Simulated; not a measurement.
## A barrier at the coupled-cluster level

Start structure (MgNH$_{4}$Cl, singlet), relaxed at PBE0-D4/def2-TZVP:

```tsv
atom	x (Å)	y (Å)	z (Å)
Mg1	-0.4636	-0.8573	-0.8185
H2	0.4558	-2.2747	-1.0841
Cl3	-2.2804	0.3725	-1.2453
H4	1.3608	0.1961	0.9975
N5	0.4741	0.4972	0.6071
H6	-0.1651	0.6660	1.3780
H7	0.6182	1.4002	0.1653
```

The step: MgHCl ([MgH][Cl]) + NH₃ → MgNH₂Cl ([NH2][Mg][Cl]) + H₂; bonds formed: H2–H4; dative contacts that become bonds: Mg1–N5; bonds broken: Mg1–H2, H4–N5. Basis: def2-TZVPP and def2-QZVPP; cores frozen in the correlated methods. The outer core shell of Li, Na, Mg and K is correlated. The def2 sets are not built for correlating such inner shells, so the correlated values are less sure here. Extrapolation: Hartree–Fock as exp(−7.88 √X), correlation as X^−2.97. Energies below are by CCSD(T) at an estimated basis limit (MP2 extrapolated from triple and quadruple zeta, plus CCSD(T) − MP2 in triple zeta).

What are the electronic barrier and the energy of the step, from the start structure to the end structure? (To be estimated.)

By the calculation: Barrier 27.33 kcal/mol; step energy 11.94 kcal/mol (uphill); reverse barrier, their difference, 15.39 kcal/mol. Barrier and step energy count from the start structure, the reverse barrier from the end structure.

The saddle point: One imaginary mode of 1050i cm⁻¹.
```tsv
pair	start (Å)	saddle (Å)	end (Å)
Mg1–N5	2.18	1.99	1.88
H2–H4	3.36	0.98	0.75
Mg1–H2	1.71	1.94	2.30
H4–N5	1.01	1.44	2.86
```

Zero-point energy (harmonic, PBE0-D4): ZPE is 27.88 kcal/mol at the start and 24.73 kcal/mol at the saddle, so the barrier goes from 27.33 to 24.18 kcal/mol.

T1 diagnostic: at most 0.009. The start structure is not quite a true minimum (one mode of 49i cm⁻¹).

Labels in which every atom is bracketed show which atoms are joined, not bond orders.

For scale, one of the runs: CCSD(T)/def2-TZVPP, 161 basis functions (an equivalent command: `dft run in.yaml --threads 2`). The run took 17 s on 2 CPU threads (shared host), with 1.4 GiB of host memory at its peak.
